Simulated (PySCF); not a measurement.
Symmetry of computed structures. Level of theory: PBE0/pcSseg-1 in PySCF (dipole) on a GFN2-xTB geometry, gas phase. The symmetry is that of the one conformer found, every atom within 0.08 Å of its image; none is proved a minimum here.

(1) `[CH2:1]=[CH:2]/[CH:3]=[C:4]1\[CH2:5][CH2:6]\[C:7]1=[CH:8]\[Cl:9]` with C1–C2–C3–C4 180°: symmetry, top, dipole?

(2) Point group, rotor type and polarity of `[O:1]=[C:2]1[CH:3]=[CH:4][C:5](=[O:6])[C:7]([C:8]([F:9])([F:10])[F:11])=[CH:12]1`?

(3) `[CH3:1][c:2]1[n:3][n:4]([C:5]([CH3:6])([CH3:7])[CH3:8])[cH:9][p:10]1` with H–C1–C2–N3 0° (nearest H): symmetry, top, dipole?

(4) Point group, rotor type and polarity of `[OH:1][c:2]1[cH:3][nH:4][c:5]2[cH:6][cH:7][s:8][c:9]12` with H–O1–C2–C3 180°?

(5) Point group, rotor type and polarity of `[cH:1]1[cH:2][nH:3][cH:4][n:5]1`?

(6) What symmetry has `[CH3:1][C:2](=[S:3])[C:4]([F:5])([F:6])[F:7]` with H–C1–C2–S3 0° (nearest H)?

Results:

(1) Cs; asymmetric top; symmetry number 1; 2 operations, which sort the 18 atoms into 16 sets; dipole 1.89 D, in the ab plane, which is the mirror; A, B, C = 1697, 949.4, 613.5 MHz.

(2) Cs; asymmetric top; symmetry number 1; 2 operations, which sort the 15 atoms into 14 sets; dipole 2.44 D, in the ab plane, which is the mirror; heavy atoms equivalent by symmetry: F10/F11.

(3) Cs; asymmetric top; symmetry number 1; 2 operations, which sort the 23 atoms into 17 sets; dipole 2.71 D, in the ab plane, which is the mirror; A, B, C = 2109, 808.8, 673.9 MHz; heavy atoms equivalent by symmetry: C6/C7.

(4) Cs; asymmetric top; symmetry number 1; 2 operations, which sort the 14 atoms into 14 sets; dipole 2.07 D, in the ab plane, which is the mirror; A, B, C = 2522, 1443, 917.7 MHz; heavy atoms equivalent by symmetry: none.

(5) Cs; asymmetric top; symmetry number 1; 2 operations, which sort the 9 atoms into 9 sets; dipole 3.81 D, in the ab plane, which is the mirror; A, B, C = 9955, 9526, 4868 MHz; heavy atoms equivalent by symmetry: none.

(6) Cs; asymmetric top; symmetry number 1; 2 operations, which sort the 10 atoms into 8 sets; dipole 2.29 D, in the ab plane, which is the mirror; A, B, C = 3133, 1821, 1453 MHz; heavy atoms equivalent by symmetry: F5/F7.

Run times: 6 timed runs behind this (PBE0/pcSseg-1 NMR shielding; inputs of 9 to 23 atoms) took 4.8 to 46 s of wall time each (median 34 s), on one thread of Arm Neoverse V1 or Arm Neoverse V2 (where recorded). Some hosts were shared, so the times are rough.
